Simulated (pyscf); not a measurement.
PySCF, gas phase, ωB97X-D3(BJ)/def2-SVP geometries.

Question: Estimate the classical barrier height and the reaction energy of F–C(F)(SiH₃)–O–SiH₃ + H• -> F–C•(SiH₃)–O–SiH₃ + HF at ωB97M-D3(BJ)/def2-TZVP. The step runs on the doublet surface, breaks C–F and forms F–H; take the separated reactants as zero.

Answer: ΔE‡ = 1.25 eV, ΔE = -0.91 eV. Zero-point energy shifts the barrier by +0.02 eV. It is an atom transfer, with an imaginary mode of 1907i cm⁻¹. On the product side the descent ends in a complex (not fully relaxed), 0.26 eV under the separated species and 2.51 eV under the saddle at ωB97X-D3(BJ)/def2-TZVP. At ωB97X-D3(BJ) the barrier from the zero used here is 1.36 eV. F–C(F)(SiH₃)–O–SiH₃ lies 3.44 eV over its isomer F–CH₂–SiH₂–O–SiH₂–F (electronic energy, ωB97M-D3(BJ)). F–C•(SiH₃)–O–SiH₃ lies 1.43 eV over its isomer F–CH•–SiH₂–O–SiH₃ (electronic energy, ωB97M-D3(BJ)). One saddle was located; it need not be the lowest between these sides. The angle at the transferred F is 172°.
